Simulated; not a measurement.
Task: Name a neutral molecule of C, Cl, O and H with zero-point energy (PBE0-D4/def2-TZVP) between 133 and 149 kJ/mol and HOMO energy (PBE0/def2-TZVPP) between -8.50 and -8.20 eV (PBE0-D4/def2-TZVP geometry).

Result: `C#CC(O)Cl` (138.0 kJ/mol, -8.31 eV). Other molecules can fit too; these were computed, each in one conformer that needn't be the lowest.

Wall-clock time of a run on this molecule: PBE0-D4/def2-TZVP vibrational analysis, 2.2 min. It ran on 2 threads of Arm Neoverse V2. Shared host; development build.
